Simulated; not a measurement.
**1T (CdI2-type) ZrS₂: cohesive energy by level of theory**

No measured value is used here.

```json
[
 {"level (code)": "LDA", "value (eV/atom)": "[?]", "cell (Å³/atom)": "21.09"},
 {"level (code)": "PBE", "value (eV/atom)": "5.67", "cell (Å³/atom)": "26.42"},
 {"level (code)": "PBEsol", "value (eV/atom)": "[?]", "cell (Å³/atom)": "22.36"},
 {"level (code)": "r²SCAN", "value (eV/atom)": "5.66", "cell (Å³/atom)": "23.98"},
 {"level (code)": "HSE06", "value (eV/atom)": "5.56", "cell (Å³/atom)": "25.62"},
 {"level (code)": "PBE0", "value (eV/atom)": "5.55", "cell (Å³/atom)": "25.67"}
]
```

What belongs in the gaps?


- LDA, value (eV/atom): 6.65
- PBEsol, value (eV/atom): 6.09

LDA, PBE, PBEsol, r²SCAN, HSE06, PBE0: the cell comes from a level without a dispersion term, which matters for the spacing of layers, chains or molecules. HSE06, PBE0: the free atom's electronic state is in doubt. The free Zr atom behind these energies has a moment of 2 μB in LDA but about 4 μB in PBEsol and r²SCAN, while the real atom's ground state is a triplet (2 μB), so part of the difference between levels comes from the atom. Each level is taken at its own relaxed cell. Cutoffs and k meshes differ between the levels. The program's density-functional and Hartree–Fock values are scalar-relativistic unless marked +SOC, with PAW data made under PBE.
